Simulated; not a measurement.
Spin states of OS (S=O). Each multiplicity (3, 5) was relaxed separately from this start (or a copy with other small noise):

```xyz
2

S      0.6701    -0.0024    -0.0061
O     -0.6701     0.0024     0.0061
```

Charge 0. Energies are electronic, without zero-point terms. Runs at multiplicity 1 are not shown (unconverged, doubtful or too high), so this orders the listed states alone. The multiplicity alone is fixed; the spatial state is the one that the search reached.

Results with frozen-core CCSD(T)/6-31G (unrestricted):

```
state    ΔE (kcal/mol)  <S²> of the reference  point group                                         bonding                              Hessian
-------  -------------  ---------------------  -----------  ----------------------------------------------  -----------------------------------
triplet            0.0                   2.02          C∞v                                      same bonds                              minimum
quintet           65.1                   6.01          C∞v  complex of S + O (closest contact S···O 2.5 Å)  minimum of the loosely bound pieces
```

- triplet: Bonds (Å): S1–O2 1.664.
- quintet: Shortest distance (Å): S1···O2 2.49.

triplet: The T1 diagnostic is 0.101, a warning sign for a single-reference method.
quintet: Which piece holds the spin is not read from the run.
quintet: Distances between the pieces and their soft modes are only loosely converged.
quintet: The T1 diagnostic is 0.055, a warning sign for a single-reference method.
